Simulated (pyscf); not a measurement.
Single points on ωB97X-D3(BJ)/def2-SVP structures (PySCF, gas phase).

PBE/def2-TZVP puts the barrier of HB=N• (SMILES B=[N]) + H₂ (SMILES [H][H]) -> HB=NH (SMILES B=N) + H• (SMILES [H]) (hydrogen abstraction; doublet surface; H–H broken, H–N formed) at -0.17 eV and the reaction energy at -1.28 eV, from the separated reactants. What do r²SCAN/def2-TZVP, PBE0-D3(BJ)/def2-TZVP, ωB97M-D3(BJ)/def2-TZVP give on the same structures?

r²SCAN: ΔE‡ = -0.04 eV, ΔE = -1.10 eV; PBE0-D3(BJ): ΔE‡ = -0.01 eV, ΔE = -1.26 eV; ωB97M-D3(BJ): ΔE‡ = 0.14 eV, ΔE = -1.15 eV. PBE's barrier lies under all of them, by 0.13 to 0.31 eV. Its reaction energy lies under all of them, by 0.02 to 0.18 eV. At PBE, r²SCAN, PBE0-D3(BJ) this geometry lies under the reactants; that is no barrier but a single point on another level's saddle; such a level's own saddle, if it has one, was not searched for. HB=N• lies 0.67 eV over its isomer [B=NH]• (electronic energy, ωB97M-D3(BJ)/def2-TZVP). This is the saddle that the search found; another between the same sides may lie lower. The angle at the transferred H is 156°. The term symbol of open-shell HB=N• was not checked; spin-orbit terms are left out.
